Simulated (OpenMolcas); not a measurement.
# NH3 (ammonia): UHF/STO-3G

We compute the energy of NH3 (ammonia). 

Program for the calculation: OpenMolcas 26.06.

## (1) The molecule

NH3: 4 atoms, total charge 0, spin state singlet. As SMILES, `N`. The N1–H4 distance was set to 1.266 Å, away from the relaxed value.

Bond lengths: N1–H2 1.013 Å, N1–H3 1.013 Å. Angles: H2–N1–H3 107.1°. A long bond or contact: N1–H4 1.266 Å.

## (2) A single-point energy at UHF/STO-3G

step1.input reads:

```
* H3N Hartree-Fock

&GATEWAY
  BasLib = $CurrDir
  Coord
  4
  angstrom
  N       -0.204111       0.223269       0.323952
  H        0.356269      -0.328021       0.962202
  H       -1.021681      -0.328141       0.094112
  H        0.466920       0.354280      -0.741200
  Basis = STO-3G
  Group = NoSym

&SEWARD

&SCF
  UHF
  Scramble = 0.25
  PrOrbitals = 1 1
```

The basis set STO-3G is read from a file made from the Basis Set Exchange's data (not shown).

The run is started by

```console
$ export MOLCAS_MEM=1860
$ pymolcas step1.input > step1.log
```

The program printed:

```text
--- Start Module: gateway ---
[...]
--- Stop Module: gateway /rc=_RC_ALL_IS_WELL_ ---
--- Start Module: seward ---
[...]
      Basis functions            8
--- Stop Module: seward /rc=_RC_ALL_IS_WELL_ ---
--- Start Module: scf ---
[...]
       Convergence after  13 Iterations
[...]
::    Total SCF energy                                -55.4136823973
[...]
      Total spin, S                                     0.0000000000
[...]
      Total electronic charge=   10.000000
      Total            charge=   -0.000000
[...]
      Dipole Moment (debye):
      Origin of the operator (angstrom)=   -0.1796    0.1658    0.2851
                   X=  3.8221E-01               Y= -1.5871E+00               Z= -6.0646E-01           Total=  1.7414E+00
      Quadrupole Moment (debye*angstrom):
[...]
--- Stop Module: scf /rc=_RC_ALL_IS_WELL_ ---
[...]
```

Wall time 1.5 s (1 thread of Arm Neoverse V2, shared host); peak memory 0.37 GiB.

## (3) Outcome

At UHF/STO-3G:

| quantity | value |
| --- | --- |
| total energy | -55.41368 Eh |
| dipole moment | 1.74 D |
| HOMO energy | -9.35 eV |
| LUMO energy | 12.53 eV |
| HOMO–LUMO gap | 21.89 eV |

In words: Mulliken charges run from -0.40 on N1 to +0.15 on H2; they depend strongly on the basis.
